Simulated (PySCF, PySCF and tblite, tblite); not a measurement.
# C3H6O: conformers and averaged spectra, part 2 of 4

PySCF and tblite. Atoms count from 0. The steps go on from the part before.

## Step 11: Shieldings, conformer 2: PBE0/pcSseg-1 in chloroform

Job settings and geometry (Å):

```
{"job": {"xc": "PBE0", "basis": "pcSseg-1", "solvent": "chloroform", "kind": "nmr", "pop": false}, "charge": 0, "multiplicity": 1}
C      1.523222     0.260523    -0.290737
C      0.432807     0.116242     0.463102
C     -0.834171    -0.544759     0.016680
O     -1.961584     0.269268     0.213333
H      1.557913    -0.117815    -1.318362
H      2.424849     0.749562     0.087448
H      0.416071     0.509863     1.487361
H     -1.008933    -1.452251     0.619377
H     -0.731371    -0.877819    -1.036200
H     -1.809921     1.091841    -0.264529
```

Log:

```text
coarse grid: 8064 points
cycle   1  E = -192.7736203358  dE =  3.422e-01  |g| = 5.889e-01  |ddm| = 2.613e+00
cycle   2  E = -192.7336795690  dE =  3.994e-02  |g| = 7.720e-01  |ddm| = 8.683e-01
cycle   3  E = -192.8380062593  dE = -1.043e-01  |g| = 6.587e-02  |ddm| = 5.263e-01
cycle   4  E = -192.8388464465  dE = -8.402e-04  |g| = 2.154e-02  |ddm| = 6.052e-02
cycle   5  E = -192.8389616518  dE = -1.152e-04  |g| = 3.702e-03  |ddm| = 1.815e-02
cycle   6  E = -192.8389638274  dE = -2.176e-06  |g| = 1.936e-03  |ddm| = 3.659e-03
final grid: 77064 points
cycle   7  E = -192.8733500739  dE = -1.574e-05  |g| = 8.688e-03  |ddm| = 1.653e-02
cycle   8  E = -192.8733353484  dE =  1.473e-05  |g| = 1.222e-02  |ddm| = 1.316e-02
cycle   9  E = -192.8733661491  dE = -3.080e-05  |g| = 1.065e-03  |ddm| = 7.691e-03
cycle  10  E = -192.8733664196  dE = -2.706e-07  |g| = 1.554e-04  |ddm| = 7.658e-04
cycle  11  E = -192.8733664230  dE = -3.404e-09  |g| = 1.047e-04  |ddm| = 1.717e-04
cycle  12  E = -192.8733664254  dE = -2.393e-09  |g| = 8.200e-06  |ddm| = 7.470e-05
cycle  13  E = -192.8733664254  dE = -1.398e-11  |g| = 1.139e-06  |ddm| = 8.082e-06
converged SCF energy = -192.8733664254

GIAO shielding tensors (ppm)
atom      isotropic    diamagn.    paramagn.     s11        s22        s33       span
  0 C       60.183     255.507    -195.324    -52.993     74.205    159.337    212.331
  1 C       35.173     256.987    -221.814    -87.100     42.931    149.689    236.789
  2 C      115.803     244.021    -128.218     90.621    110.507    146.281     55.660
  3 O      297.440     389.066     -91.626    263.515    296.061    332.745     69.229
  4 H       25.709      30.835      -5.126     22.676     25.377     29.075      6.399
  5 H       25.824      29.349      -3.525     23.166     25.115     29.191      6.025
  6 H       24.912      31.176      -6.264     22.464     24.958     27.315      4.851
  7 H       26.962      28.475      -1.513     23.503     26.553     30.831      7.328
  8 H       27.211      30.141      -2.930     23.328     26.876     31.428      8.100
  9 H       30.836      32.018      -1.182     22.714     28.054     41.739     19.025
```

It took 6 s on 1 thread of Intel Xeon Platinum 8259CL at 2.50GHz, shared host; peak memory 0.48 GiB.

Key values: HOMO -7.58 eV, LUMO 0.07 eV; dipole 1.77 D.

## Step 12: Single-point energy, conformer 2: B3LYP/def2-TZVP in chloroform

Changed since step 11:

```diff
@@ -1,2 +1,2 @@
-{"job": {"xc": "PBE0", "basis": "pcSseg-1", "solvent": "chloroform", "kind": "nmr", "pop": false}, "charge": 0, "multiplicity": 1}
+{"job": {"xc": "B3LYP", "basis": "def2-TZVP", "solvent": "chloroform", "kind": "sp"}, "charge": 0, "multiplicity": 1}
 C      1.523222     0.260523    -0.290737
```

Log:

```text
coarse grid: 8064 points
cycle   1  E = -193.1242425370  dE =  3.292e-01  |g| = 6.801e-01  |ddm| = 2.192e+00
cycle   2  E = -193.0185342616  dE =  1.057e-01  |g| = 1.033e+00  |ddm| = 1.297e+00
cycle   3  E = -193.2091509703  dE = -1.906e-01  |g| = 9.653e-02  |ddm| = 8.914e-01
cycle   4  E = -193.2108959279  dE = -1.745e-03  |g| = 3.453e-02  |ddm| = 8.170e-02
cycle   5  E = -193.2111912261  dE = -2.953e-04  |g| = 4.945e-03  |ddm| = 2.465e-02
cycle   6  E = -193.2111956759  dE = -4.450e-06  |g| = 1.997e-03  |ddm| = 4.365e-03
final grid: 77064 points
cycle   7  E = -193.2069796416  dE = -4.150e-05  |g| = 5.542e-03  |ddm| = 4.640e-02
cycle   8  E = -193.2069725025  dE =  7.139e-06  |g| = 7.668e-03  |ddm| = 7.953e-03
cycle   9  E = -193.2069866665  dE = -1.416e-05  |g| = 1.161e-03  |ddm| = 4.705e-03
cycle  10  E = -193.2069869795  dE = -3.130e-07  |g| = 2.399e-04  |ddm| = 9.132e-04
cycle  11  E = -193.2069869936  dE = -1.411e-08  |g| = 6.128e-05  |ddm| = 1.898e-04
cycle  12  E = -193.2069869941  dE = -5.422e-10  |g| = 3.085e-05  |ddm| = 5.091e-05
converged SCF energy = -193.2069869941
```

Run time: 5.1 s. Hardware: 1 thread of Intel Xeon Platinum 8259CL at 2.50GHz, shared host; peak memory 0.68 GiB.

In short: HOMO -7.35 eV, LUMO -0.24 eV; dipole 1.74 D.

## Step 13: Shieldings, conformer 3: PBE0/pcSseg-1 in chloroform

Job settings and geometry (Å):

```
{"job": {"xc": "PBE0", "basis": "pcSseg-1", "solvent": "chloroform", "kind": "nmr", "pop": false}, "charge": 0, "multiplicity": 1}
C     -1.533886    -0.550401     0.005858
C     -0.272875    -0.351566     0.387454
C      0.653075     0.674261    -0.192281
O      1.849739     0.126942    -0.685539
H     -1.983767     0.039004    -0.800165
H     -2.167233    -1.303655     0.481875
H      0.142933    -0.964506     1.200151
H      0.851764     1.454975     0.572768
H      0.163191     1.181992    -1.037892
H      2.305942    -0.302393     0.045243
```

Log:

```text
coarse grid: 8064 points
cycle   1  E = -192.7702354507  dE =  3.427e-01  |g| = 5.945e-01  |ddm| = 2.620e+00
cycle   2  E = -192.7299419821  dE =  4.029e-02  |g| = 7.771e-01  |ddm| = 9.006e-01
cycle   3  E = -192.8359716294  dE = -1.060e-01  |g| = 6.494e-02  |ddm| = 5.443e-01
cycle   4  E = -192.8367766643  dE = -8.050e-04  |g| = 2.227e-02  |ddm| = 6.018e-02
cycle   5  E = -192.8368969331  dE = -1.203e-04  |g| = 4.892e-03  |ddm| = 1.920e-02
cycle   6  E = -192.8369005542  dE = -3.621e-06  |g| = 2.829e-03  |ddm| = 4.991e-03
final grid: 77064 points
cycle   7  E = -192.8714075229  dE = -1.313e-05  |g| = 9.045e-03  |ddm| = 1.594e-02
cycle   8  E = -192.8713874216  dE =  2.010e-05  |g| = 1.326e-02  |ddm| = 1.433e-02
cycle   9  E = -192.8714253135  dE = -3.789e-05  |g| = 1.083e-03  |ddm| = 8.586e-03
cycle  10  E = -192.8714256030  dE = -2.895e-07  |g| = 1.563e-04  |ddm| = 7.847e-04
cycle  11  E = -192.8714256064  dE = -3.444e-09  |g| = 1.026e-04  |ddm| = 1.665e-04
cycle  12  E = -192.8714256085  dE = -2.151e-09  |g| = 7.051e-06  |ddm| = 7.086e-05
cycle  13  E = -192.8714256086  dE = -9.436e-12  |g| = 1.577e-06  |ddm| = 7.491e-06
converged SCF energy = -192.8714256086

GIAO shielding tensors (ppm)
atom      isotropic    diamagn.    paramagn.     s11        s22        s33       span
  0 C       60.894     254.928    -194.033    -51.252     75.462    158.474    209.726
  1 C       35.760     257.772    -222.012    -86.422     45.816    147.884    234.306
  2 C      116.169     243.172    -127.003     92.566    108.868    147.072     54.506
  3 O      304.522     388.482     -83.961    265.707    301.248    346.611     80.904
  4 H       25.714      30.503      -4.789     22.721     25.238     29.184      6.464
  5 H       25.824      29.285      -3.460     23.214     25.049     29.210      5.997
  6 H       25.058      31.583      -6.525     22.564     24.821     27.790      5.226
  7 H       26.806      28.926      -2.120     22.663     26.687     31.068      8.405
  8 H       27.373      29.515      -2.142     23.802     27.109     31.208      7.407
  9 H       30.867      31.404      -0.537     22.032     27.890     42.678     20.647
```

It took 6 s on 1 thread of Intel Xeon Platinum 8259CL at 2.50GHz, shared host; peak memory 0.48 GiB.

Key values: HOMO -7.66 eV, LUMO 0.15 eV; dipole 1.89 D.

## Step 14: Single-point energy, conformer 3: B3LYP/def2-TZVP in chloroform

Changed since step 13:

```diff
@@ -1,2 +1,2 @@
-{"job": {"xc": "PBE0", "basis": "pcSseg-1", "solvent": "chloroform", "kind": "nmr", "pop": false}, "charge": 0, "multiplicity": 1}
+{"job": {"xc": "B3LYP", "basis": "def2-TZVP", "solvent": "chloroform", "kind": "sp"}, "charge": 0, "multiplicity": 1}
 C     -1.533886    -0.550401     0.005858
```

Log:

```text
coarse grid: 8064 points
cycle   1  E = -193.1216067768  dE =  3.294e-01  |g| = 6.849e-01  |ddm| = 2.202e+00
cycle   2  E = -193.0136413580  dE =  1.080e-01  |g| = 1.040e+00  |ddm| = 1.565e+00
cycle   3  E = -193.2079762599  dE = -1.943e-01  |g| = 9.468e-02  |ddm| = 1.121e+00
cycle   4  E = -193.2096296375  dE = -1.653e-03  |g| = 3.477e-02  |ddm| = 7.904e-02
cycle   5  E = -193.2099292963  dE = -2.997e-04  |g| = 4.343e-03  |ddm| = 2.482e-02
cycle   6  E = -193.2099331942  dE = -3.898e-06  |g| = 7.034e-04  |ddm| = 3.729e-03
final grid: 77064 points
cycle   7  E = -193.2055097390  dE = -4.281e-05  |g| = 4.675e-03  |ddm| = 4.670e-02
cycle   8  E = -193.2055075270  dE =  2.212e-06  |g| = 5.529e-03  |ddm| = 7.077e-03
cycle   9  E = -193.2055148596  dE = -7.333e-06  |g| = 8.600e-04  |ddm| = 3.721e-03
cycle  10  E = -193.2055149887  dE = -1.290e-07  |g| = 2.688e-04  |ddm| = 6.466e-04
cycle  11  E = -193.2055150043  dE = -1.561e-08  |g| = 5.086e-05  |ddm| = 1.996e-04
cycle  12  E = -193.2055150047  dE = -4.310e-10  |g| = 2.923e-05  |ddm| = 5.011e-05
converged SCF energy = -193.2055150047
```

Run time: 5.2 s. Hardware: 1 thread of Intel Xeon Platinum 8259CL at 2.50GHz, shared host; peak memory 0.69 GiB.

In short: HOMO -7.41 eV, LUMO -0.17 eV; dipole 1.88 D.

## Step 15: Shieldings, conformer 4: PBE0/pcSseg-1 in chloroform

Job settings and geometry (Å):

```
{"job": {"xc": "PBE0", "basis": "pcSseg-1", "solvent": "chloroform", "kind": "nmr", "pop": false}, "charge": 0, "multiplicity": 1}
C     -1.627379    -0.192044     0.345425
C     -0.568346     0.410482    -0.193070
C      0.803923    -0.174604    -0.262611
O      1.732508     0.778424     0.185202
H     -1.545389    -1.177282     0.816619
H     -2.617026     0.272277     0.334815
H     -0.669029     1.404280    -0.646356
H      1.003443    -0.461906    -1.317421
H      0.837630    -1.109400     0.333098
H      2.615666     0.450970    -0.009228
```

Log:

```text
coarse grid: 8064 points
cycle   1  E = -192.7695179571  dE =  3.500e-01  |g| = 5.968e-01  |ddm| = 2.627e+00
cycle   2  E = -192.7287005286  dE =  4.082e-02  |g| = 7.797e-01  |ddm| = 9.056e-01
cycle   3  E = -192.8361121030  dE = -1.074e-01  |g| = 5.728e-02  |ddm| = 5.401e-01
cycle   4  E = -192.8367074171  dE = -5.953e-04  |g| = 2.132e-02  |ddm| = 5.263e-02
cycle   5  E = -192.8368203210  dE = -1.129e-04  |g| = 2.635e-03  |ddm| = 1.756e-02
cycle   6  E = -192.8368217662  dE = -1.445e-06  |g| = 6.661e-04  |ddm| = 2.228e-03
final grid: 77064 points
cycle   7  E = -192.8709851173  dE = -1.591e-05  |g| = 8.101e-03  |ddm| = 1.501e-02
cycle   8  E = -192.8709768302  dE =  8.287e-06  |g| = 1.057e-02  |ddm| = 1.158e-02
cycle   9  E = -192.8709988485  dE = -2.202e-05  |g| = 9.446e-04  |ddm| = 6.508e-03
cycle  10  E = -192.8709990458  dE = -1.973e-07  |g| = 1.191e-04  |ddm| = 6.722e-04
cycle  11  E = -192.8709990473  dE = -1.508e-09  |g| = 9.331e-05  |ddm| = 1.351e-04
cycle  12  E = -192.8709990494  dE = -2.062e-09  |g| = 8.933e-06  |ddm| = 6.843e-05
cycle  13  E = -192.8709990494  dE = -1.813e-11  |g| = 1.003e-06  |ddm| = 8.261e-06
converged SCF energy = -192.8709990494

GIAO shielding tensors (ppm)
atom      isotropic    diamagn.    paramagn.     s11        s22        s33       span
  0 C       61.621     254.681    -193.060    -52.159     77.117    159.904    212.064
  1 C       36.013     255.538    -219.524    -85.720     44.267    149.493    235.213
  2 C      115.634     243.500    -127.866     95.193    105.371    146.339     51.146
  3 O      313.668     387.162     -73.494    272.563    283.814    384.627    112.064
  4 H       25.679      30.485      -4.806     22.727     25.228     29.081      6.353
  5 H       25.825      28.854      -3.029     23.077     25.067     29.330      6.253
  6 H       24.886      30.423      -5.537     22.512     24.616     27.528      5.016
  7 H       26.673      29.071      -2.398     22.676     26.537     30.806      8.130
  8 H       27.047      30.100      -3.053     23.412     26.510     31.218      7.807
  9 H       30.496      29.984       0.512     21.033     26.524     43.930     22.898
```

Wall time 6 s (1 thread of Intel Xeon Platinum 8259CL at 2.50GHz, shared host); peak memory 0.49 GiB.

This run: HOMO -7.43 eV, LUMO 0.16 eV; dipole 2.02 D.

## Step 16: Single-point energy, conformer 4: B3LYP/def2-TZVP in chloroform

Changed since step 15:

```diff
@@ -1,2 +1,2 @@
-{"job": {"xc": "PBE0", "basis": "pcSseg-1", "solvent": "chloroform", "kind": "nmr", "pop": false}, "charge": 0, "multiplicity": 1}
+{"job": {"xc": "B3LYP", "basis": "def2-TZVP", "solvent": "chloroform", "kind": "sp"}, "charge": 0, "multiplicity": 1}
 C     -1.627379    -0.192044     0.345425
```

Log:

```text
coarse grid: 8064 points
cycle   1  E = -193.1207659540  dE =  3.363e-01  |g| = 6.873e-01  |ddm| = 2.191e+00
cycle   2  E = -193.0103111745  dE =  1.105e-01  |g| = 1.047e+00  |ddm| = 1.544e+00
cycle   3  E = -193.2081915469  dE = -1.979e-01  |g| = 8.670e-02  |ddm| = 1.106e+00
cycle   4  E = -193.2094951957  dE = -1.304e-03  |g| = 3.575e-02  |ddm| = 7.493e-02
cycle   5  E = -193.2098071150  dE = -3.119e-04  |g| = 5.428e-03  |ddm| = 2.478e-02
cycle   6  E = -193.2098108946  dE = -3.780e-06  |g| = 3.551e-03  |ddm| = 4.714e-03
cycle   7  E = -193.2098140400  dE = -3.145e-06  |g| = 2.627e-04  |ddm| = 2.236e-03
final grid: 77064 points
cycle   8  E = -193.2053797175  dE = -4.155e-05  |g| = 4.678e-03  |ddm| = 4.152e-02
cycle   9  E = -193.2053780793  dE =  1.638e-06  |g| = 5.269e-03  |ddm| = 6.680e-03
cycle  10  E = -193.2053849489  dE = -6.870e-06  |g| = 6.388e-04  |ddm| = 3.530e-03
cycle  11  E = -193.2053850099  dE = -6.106e-08  |g| = 3.108e-04  |ddm| = 5.202e-04
cycle  12  E = -193.2053850306  dE = -2.067e-08  |g| = 4.220e-05  |ddm| = 2.037e-04
cycle  13  E = -193.2053850309  dE = -2.706e-10  |g| = 2.715e-05  |ddm| = 4.334e-05
converged SCF energy = -193.2053850309
```

Run time: 5.3 s. Hardware: 1 thread of Intel Xeon Platinum 8259CL at 2.50GHz, shared host; peak memory 0.69 GiB.

This run: HOMO -7.22 eV, LUMO -0.17 eV; dipole 1.96 D.

## Step 17: Shieldings, conformer 5: PBE0/pcSseg-1 in chloroform

Job settings and geometry (Å):

```
{"job": {"xc": "PBE0", "basis": "pcSseg-1", "solvent": "chloroform", "kind": "nmr", "pop": false}, "charge": 0, "multiplicity": 1}
C      1.494561    -0.468008    -0.181788
C      0.613097     0.529364    -0.140214
C     -0.843573     0.358204     0.140590
O     -1.149715    -0.987309     0.357539
H      1.174389    -1.497488    -0.004606
H      2.550717    -0.283599    -0.392399
H      0.933852     1.562775    -0.318002
H     -1.413556     0.781932    -0.714903
H     -1.104403     0.990802     1.017051
H     -2.092529    -1.060650     0.527244
```

Log:

```text
coarse grid: 8064 points
cycle   1  E = -192.7684235042  dE =  3.679e-01  |g| = 6.044e-01  |ddm| = 2.628e+00
cycle   2  E = -192.7207856421  dE =  4.764e-02  |g| = 8.041e-01  |ddm| = 1.027e+00
cycle   3  E = -192.8376215760  dE = -1.168e-01  |g| = 6.004e-02  |ddm| = 6.323e-01
cycle   4  E = -192.8382409109  dE = -6.193e-04  |g| = 2.665e-02  |ddm| = 5.701e-02
cycle   5  E = -192.8384073121  dE = -1.664e-04  |g| = 7.129e-03  |ddm| = 2.236e-02
cycle   6  E = -192.8384176196  dE = -1.031e-05  |g| = 2.843e-03  |ddm| = 6.271e-03
cycle   7  E = -192.8384196271  dE = -2.008e-06  |g| = 1.119e-04  |ddm| = 2.077e-03
final grid: 77064 points
cycle   8  E = -192.8725662312  dE = -1.676e-05  |g| = 7.802e-03  |ddm| = 1.709e-02
cycle   9  E = -192.8725594572  dE =  6.774e-06  |g| = 1.003e-02  |ddm| = 1.121e-02
cycle  10  E = -192.8725786641  dE = -1.921e-05  |g| = 8.649e-04  |ddm| = 6.370e-03
cycle  11  E = -192.8725788233  dE = -1.593e-07  |g| = 1.042e-04  |ddm| = 6.582e-04
cycle  12  E = -192.8725788244  dE = -1.133e-09  |g| = 8.150e-05  |ddm| = 1.202e-04
cycle  13  E = -192.8725788261  dE = -1.633e-09  |g| = 9.282e-06  |ddm| = 6.148e-05
cycle  14  E = -192.8725788261  dE = -1.961e-11  |g| = 1.411e-06  |ddm| = 8.785e-06
converged SCF energy = -192.8725788261

GIAO shielding tensors (ppm)
atom      isotropic    diamagn.    paramagn.     s11        s22        s33       span
  0 C       66.820     254.223    -187.403    -50.783     73.204    178.040    228.822
  1 C       38.164     256.743    -218.579    -86.002     51.248    149.246    235.247
  2 C      119.165     242.581    -123.417     97.633    109.657    150.204     52.572
  3 O      320.480     389.186     -68.706    283.004    299.700    378.736     95.731
  4 H       25.479      30.543      -5.064     22.750     23.885     29.801      7.052
  5 H       25.757      28.899      -3.141     23.089     25.247     28.935      5.846
  6 H       25.061      30.398      -5.337     24.036     24.059     27.088      3.052
  7 H       26.791      28.571      -1.780     22.450     25.966     31.956      9.506
  8 H       26.791      28.489      -1.698     22.435     25.970     31.968      9.533
  9 H       30.231      30.270      -0.039     20.449     26.442     43.801     23.352
```

It took 6.2 s on 1 thread of Intel Xeon Platinum 8259CL at 2.50GHz, shared host; peak memory 0.49 GiB.

Key values: HOMO -7.24 eV, LUMO 0.53 eV; dipole 2.36 D.

## Step 18: Single-point energy, conformer 5: B3LYP/def2-TZVP in chloroform

Changed since step 17:

```diff
@@ -1,2 +1,2 @@
-{"job": {"xc": "PBE0", "basis": "pcSseg-1", "solvent": "chloroform", "kind": "nmr", "pop": false}, "charge": 0, "multiplicity": 1}
+{"job": {"xc": "B3LYP", "basis": "def2-TZVP", "solvent": "chloroform", "kind": "sp"}, "charge": 0, "multiplicity": 1}
 C      1.494561    -0.468008    -0.181788
```

Log:

```text
coarse grid: 8064 points
cycle   1  E = -193.1178570486  dE =  3.546e-01  |g| = 6.971e-01  |ddm| = 2.186e+00
cycle   2  E = -192.9965959017  dE =  1.213e-01  |g| = 1.074e+00  |ddm| = 1.742e+00
cycle   3  E = -193.2088332033  dE = -2.122e-01  |g| = 8.412e-02  |ddm| = 1.285e+00
cycle   4  E = -193.2099914774  dE = -1.158e-03  |g| = 3.808e-02  |ddm| = 7.332e-02
cycle   5  E = -193.2103401866  dE = -3.487e-04  |g| = 6.769e-03  |ddm| = 2.568e-02
cycle   6  E = -193.2103468402  dE = -6.654e-06  |g| = 3.925e-03  |ddm| = 5.859e-03
cycle   7  E = -193.2103506530  dE = -3.813e-06  |g| = 2.902e-04  |ddm| = 2.354e-03
final grid: 77064 points
cycle   8  E = -193.2057690823  dE = -4.355e-05  |g| = 4.409e-03  |ddm| = 4.252e-02
cycle   9  E = -193.2057676849  dE =  1.397e-06  |g| = 4.970e-03  |ddm| = 6.221e-03
cycle  10  E = -193.2057736420  dE = -5.957e-06  |g| = 4.774e-04  |ddm| = 3.157e-03
cycle  11  E = -193.2057736644  dE = -2.247e-08  |g| = 2.888e-04  |ddm| = 4.867e-04
cycle  12  E = -193.2057736790  dE = -1.459e-08  |g| = 4.319e-05  |ddm| = 2.515e-04
cycle  13  E = -193.2057736794  dE = -3.292e-10  |g| = 1.593e-05  |ddm| = 3.538e-05
converged SCF energy = -193.2057736794
```

Wall time 5.4 s (1 thread of Intel Xeon Platinum 8259CL at 2.50GHz, shared host); peak memory 0.69 GiB.

This run: HOMO -7.02 eV, LUMO 0.20 eV; dipole 2.31 D.

[end of part 2 of 4]
